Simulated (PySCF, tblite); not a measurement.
# C₃H₆O₃: protonation, NMR shifts, part 4 of 4

tblite 0.8.0 and PySCF 2.14.0. Atoms count from 0. Earlier steps stand in the parts before.

### Step 29. Single point (C₃H₆O₃): LDA/6-31G

Geometry: PBE0-D3(BJ)/def2-SVP.

Job settings and geometry (Å):

```
{"job": {"kind": "sp", "xc": "LDA", "basis": "6-31G", "grid": 2, "scf": {"level_shift": 0.3, "max_cycle": 100}}, "charge": 0, "multiplicity": 1}
C      2.311063    -0.104138     0.045101
O      1.077182    -0.568178     0.558018
C     -0.001314     0.007318     0.039776
O     -0.003141     0.867590    -0.800031
O     -1.077310    -0.529804     0.602236
C     -2.313633    -0.010748     0.150895
H      2.443185     0.970436     0.241211
H      3.089504    -0.678996     0.559916
H      2.374553    -0.269492    -1.040647
H     -3.092478    -0.564358     0.688113
H     -2.428553    -0.150873    -0.934143
H     -2.394405     1.064069     0.372081
```

Standard output:

```text
final grid: 99480 points
cycle   1  E = -340.5227959856  dE =  1.119e+00  |g| = 1.090e+00  |ddm| = 3.318e+00
cycle   2  E = -340.4350393174  dE =  8.776e-02  |g| = 1.412e+00  |ddm| = 2.003e+00
cycle   3  E = -340.7531660878  dE = -3.181e-01  |g| = 4.244e-01  |ddm| = 7.428e-01
cycle   4  E = -340.7843810876  dE = -3.121e-02  |g| = 1.459e-01  |ddm| = 2.347e-01
cycle   5  E = -340.7887743581  dE = -4.393e-03  |g| = 2.834e-02  |ddm| = 1.070e-01
cycle   6  E = -340.7890001415  dE = -2.258e-04  |g| = 7.797e-03  |ddm| = 2.742e-02
cycle   7  E = -340.7890239099  dE = -2.377e-05  |g| = 2.517e-03  |ddm| = 1.023e-02
cycle   8  E = -340.7890266159  dE = -2.706e-06  |g| = 1.206e-03  |ddm| = 4.550e-03
cycle   9  E = -340.7890271481  dE = -5.322e-07  |g| = 6.563e-04  |ddm| = 1.699e-03
cycle  10  E = -340.7890272878  dE = -1.397e-07  |g| = 2.958e-04  |ddm| = 7.463e-04
cycle  11  E = -340.7890273160  dE = -2.817e-08  |g| = 1.421e-04  |ddm| = 3.457e-04
cycle  12  E = -340.7890273224  dE = -6.412e-09  |g| = 7.213e-05  |ddm| = 1.619e-04
level shift removed, Fock matrix diagonalised once more
converged SCF energy = -340.7890273224
```

It took 5 s on 1 thread of Intel Xeon Platinum 8275CL at 3.00GHz, shared host; peak memory 0.41 GiB.

### Step 30. Single point (C₃H₇O₃+, CO/C(O)=[O+]/C): LDA/6-31G

Geometry: PBE0-D3(BJ)/def2-SVP.

Job settings and geometry (Å):

```
{"job": {"kind": "sp", "xc": "LDA", "basis": "6-31G", "grid": 2, "scf": {"level_shift": 0.3, "max_cycle": 100}}, "charge": 1, "multiplicity": 1}
C      2.426367    -0.075280     0.120642
O      1.136774    -0.295071     0.750153
C      0.052523    -0.095787     0.134373
O      0.089794     0.328870    -1.083859
O     -1.015695    -0.337447     0.786272
C     -2.325261    -0.160985     0.213471
H      2.517751     0.981564    -0.158899
H      3.157287    -0.344201     0.888074
H      2.517034    -0.727424    -0.756898
H     -3.026138    -0.443544     1.005368
H     -2.455395    -0.837540    -0.644814
H     -2.480938     0.894989    -0.053432
H     -0.776846     0.457235    -1.504114
```

Standard output:

```text
final grid: 104856 points
cycle   1  E = -340.8768807294  dE =  1.428e+00  |g| = 9.230e-01  |ddm| = 3.314e+00
cycle   2  E = -340.8971642082  dE = -2.028e-02  |g| = 1.041e+00  |ddm| = 1.662e+00
cycle   3  E = -341.0734579845  dE = -1.763e-01  |g| = 2.873e-01  |ddm| = 4.973e-01
cycle   4  E = -341.0899051434  dE = -1.645e-02  |g| = 8.236e-02  |ddm| = 1.986e-01
cycle   5  E = -341.0912896983  dE = -1.385e-03  |g| = 2.187e-02  |ddm| = 6.750e-02
cycle   6  E = -341.0913920691  dE = -1.024e-04  |g| = 4.601e-03  |ddm| = 1.847e-02
cycle   7  E = -341.0913983313  dE = -6.262e-06  |g| = 1.206e-03  |ddm| = 5.233e-03
cycle   8  E = -341.0913988335  dE = -5.023e-07  |g| = 4.679e-04  |ddm| = 1.598e-03
cycle   9  E = -341.0913989164  dE = -8.287e-08  |g| = 1.341e-04  |ddm| = 6.535e-04
cycle  10  E = -341.0913989253  dE = -8.854e-09  |g| = 1.033e-04  |ddm| = 2.536e-04
cycle  11  E = -341.0913989285  dE = -3.278e-09  |g| = 2.816e-05  |ddm| = 1.111e-04
level shift removed, Fock matrix diagonalised once more
converged SCF energy = -341.0913989285
```

Wall time 5 s (1 thread of Intel Xeon Platinum 8275CL at 3.00GHz, shared host); peak memory 0.41 GiB.

### Step 31. Single point (C3H7O3+, COC(=O)[OH+]C): LDA/6-31G

Geometry: PBE0-D3(BJ)/def2-SVP.

Job settings and geometry (Å):

```
{"job": {"kind": "sp", "xc": "LDA", "basis": "6-31G", "grid": 2, "scf": {"level_shift": 0.3, "max_cycle": 100}}, "charge": 1, "multiplicity": 1}
C      2.491387    -0.035975     0.106306
O      1.132762    -0.356628     0.568301
C     -0.090330     0.113285    -0.131167
O      0.037684     0.688349    -1.141450
O     -1.052565    -0.272655     0.618793
C     -2.407537     0.031169     0.179546
H      2.932435     0.666746     0.821989
H      3.038319    -0.982354     0.037755
H      2.352403     0.422957    -0.878855
H     -3.057251    -0.413745     0.938114
H     -2.575035    -0.423904    -0.804537
H     -2.533532     1.120171     0.137124
H      1.004151    -0.767675     1.445448
```

Standard output:

```text
final grid: 104856 points
cycle   1  E = -340.8160667601  dE =  1.365e+00  |g| = 1.037e+00  |ddm| = 3.326e+00
cycle   2  E = -340.5834197363  dE =  2.326e-01  |g| = 1.666e+00  |ddm| = 2.178e+00
cycle   3  E = -341.0139231264  dE = -4.305e-01  |g| = 5.600e-01  |ddm| = 7.878e-01
cycle   4  E = -341.0686737446  dE = -5.475e-02  |g| = 2.123e-01  |ddm| = 3.100e-01
cycle   5  E = -341.0781099284  dE = -9.436e-03  |g| = 4.713e-02  |ddm| = 1.544e-01
cycle   6  E = -341.0786883117  dE = -5.784e-04  |g| = 1.293e-02  |ddm| = 4.830e-02
cycle   7  E = -341.0787363475  dE = -4.804e-05  |g| = 4.937e-03  |ddm| = 1.528e-02
cycle   8  E = -341.0787433788  dE = -7.031e-06  |g| = 1.372e-03  |ddm| = 6.376e-03
cycle   9  E = -341.0787440022  dE = -6.234e-07  |g| = 3.822e-04  |ddm| = 2.832e-03
cycle  10  E = -341.0787440870  dE = -8.477e-08  |g| = 2.300e-04  |ddm| = 1.120e-03
cycle  11  E = -341.0787441092  dE = -2.217e-08  |g| = 1.124e-04  |ddm| = 4.618e-04
cycle  12  E = -341.0787441147  dE = -5.508e-09  |g| = 4.876e-05  |ddm| = 2.172e-04
level shift removed, Fock matrix diagonalised once more
converged SCF energy = -341.0787441147
```

It took 5.3 s on 1 thread of Intel Xeon Platinum 8275CL at 3.00GHz, shared host; peak memory 0.41 GiB.

### Step 32. Results

The summary covers parts 1 to 4.

```
                                                               quantity                  value
                              strongest single infrared mode (GFN2-xTB)  1213 cm⁻¹, 756 km/mol
                                           zero-point energy (GFN2-xTB)          57.2 kcal/mol
                                                            point group                    C2v
                                   rotational constants (main isotopes)  10.56, 2.39, 2.00 GHz
                     proton affinity (−ΔH), O3 (wB97X-D3(BJ)/def2-TZVP)           819.8 kJ/mol
                     proton affinity (−ΔH), O1 (wB97X-D3(BJ)/def2-TZVP)           742.8 kJ/mol
¹³C shifts against TMS (PBE0/pcSseg-1, means over atoms taken as alike)        161.9, 54.2 ppm
 ¹H shifts against TMS (PBE0/pcSseg-1, means over atoms taken as alike)               3.61 ppm
¹⁷O shifts against H2O (PBE0/pcSseg-1, means over atoms taken as alike)       309.7, 140.9 ppm
                          proton affinity (−ΔH), O3 (BHandHLYP/6-31+G*)           794.5 kJ/mol
                          proton affinity (−ΔH), O1 (BHandHLYP/6-31+G*)           718.7 kJ/mol
```

**Reading.** The lowest mode is imaginary (29i cm⁻¹), so the xTB geometry is not a minimum. The strongest single mode, at 1213 cm⁻¹, moves mainly C2. GFN2-xTB is a fitted tight-binding method: band positions and strengths are rough. Its intensities can rank the bands wrongly. Relaxing lowered the energy by 0.028 eV in 6 steps; the close pair that moved most is C5–H9, from 1.087 to 1.096 Å (PBE0/def2-SVP). At wB97X-D3(BJ)/def2-TZVP the proton affinity (−ΔH) runs from 742.8 kJ/mol (O1) to 819.8 kJ/mol (O3). At PBE0/pcSseg-1: The widest tensor belongs to O3: span 443 ppm, with a paramagnetic part of -378 ppm. At BHandHLYP/6-31+G* the proton affinity (−ΔH) runs from 718.7 kJ/mol (O1) to 794.5 kJ/mol (O3).
